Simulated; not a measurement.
Molecule: cyclobutene, C₄H₆, net charge 0, singlet state. SMILES: C1=CCC1
Geometry from a B3LYP-D3(BJ)/def2-TZVP optimisation:
```xyz
10

C     -0.0017    -0.6657     0.8139
C     -0.0072     0.6693     0.8108
C      0.0071    -0.7863    -0.6967
C      0.0006     0.7832    -0.7003
H     -0.0030    -1.4081     1.6015
H     -0.0146     1.4154     1.5951
H     -0.8760    -1.2487    -1.1428
H      0.8987    -1.2414    -1.1331
H      0.8885     1.2436    -1.1388
H     -0.8862     1.2362    -1.1485
```
Charge 0, spin multiplicity 1.

Property: vertical ionisation energy to the doublet, in eV. Conventions: 6-311+G** with 5d; dispersion terms only where a functional's name holds one; non-relativistic; no spin-orbit coupling; UHF or UKS for open shells; six Cartesian d functions in 6-31G* and its kin unless marked 5d; each state is the SCF solution reached for its charge and spin. Ab initio and DFT rows: single points at B3LYP-D3(BJ) geometries.

| level | program | vertical ionisation energy to the doublet (eV) |
|---|---|---|
| B3LYP/STO-3G | unnamed code | 8.44 |
| B3LYP/3-21G | unnamed code | 9.45 |
| B3LYP/6-31G* | unnamed code | 9.28 |
| B3LYP/6-311+G** | unnamed code | 9.48 |
| B3LYP/def2-TZVPD | unnamed code | 9.46 |

No value to compare with is used here. The 4 habitual levels span 8.44 (B3LYP/STO-3G) to 9.48 eV (B3LYP/6-311+G**); B3LYP/def2-TZVPD gives 9.46.

The sets are all those run for this method; runs whose electronic state is in doubt are left out.
